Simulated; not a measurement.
Stretching the P1–P2 bond in P2 (multiplicity 1 held). Energies count from the point at 1.889 Å.


Signs of static correlation in cc-pV(T+d)Z, with CASSCF(10,8), from runs.

```tsv
R (Å)	T1 of restricted CCSD	⟨S²⟩ of UHF	largest double amplitude of restricted CCSD	weight of the CASSCF reference in MRCISD	CASSCF natural occupations
1.512	0.012	0.000	0.065	0.908	2.00 1.99 1.97 1.97 1.97 0.04 0.04 0.02
1.701	0.014	0.000	0.088	0.906	1.99 1.99 1.98 1.95 1.95 0.06 0.06 0.02
1.889	0.017	0.680	0.116	0.904	1.99 1.99 1.97 1.92 1.92 0.09 0.09 0.03
2.078	0.021	1.298	0.147	0.902	1.99 1.99 1.96 1.88 1.88 0.13 0.13 0.04
2.267	0.026	___	0.182	0.900	1.99 1.99 1.94 1.81 1.81 0.20 0.20 0.06
2.551	0.032	2.053	0.242	0.898	1.99 1.99 1.89 1.64 1.64 0.37 0.37 0.11
2.834	0.037	2.550	0.312	0.896	2.00 1.99 1.78 1.40 1.40 0.60 0.60 0.23
3.307	0.044	2.875	0.454	0.896	2.00 2.00 1.48 1.14 1.14 0.86 0.86 0.52
3.779	0.050	2.963	___	0.897	2.00 2.00 1.26 1.06 1.06 0.94 0.94 0.74
4.346	0.055	2.992	0.717	0.897	2.00 2.00 1.13 1.02 1.02 0.98 0.98 0.87
5.102	0.054	2.999	0.765	0.897	2.00 2.00 1.05 1.01 1.01 0.99 0.99 0.95
6.046	0.051	3.001	0.783	0.897	2.00 2.00 1.01 1.00 1.00 1.00 1.00 0.99
7.558	0.050	3.001	0.790	0.897	2.00 2.00 1.00 1.00 1.00 1.00 1.00 1.00
```

Question: Some entries are withheld; supply them.

Answer: 
- 2.267, ⟨S²⟩ of UHF: 1.645
- 3.779, largest double amplitude of restricted CCSD: 0.610

Doubts at one or more of the structures used: a restricted determinant that unrestricted orbitals would lower (R-CCSD(T)/cc-pV(T+d)Z); other coupled-cluster roots lie near (R-CCSD(T)/cc-pV(T+d)Z); T1 above 0.05 (R-CCSD(T)/cc-pV(T+d)Z, U-CCSD(T)/cc-pV(T+d)Z); a spin-contaminated determinant (U-CCSD(T)/cc-pV(T+d)Z); the program's own flag: large difference (U-CCSD(T)/cc-pV(T+d)Z).
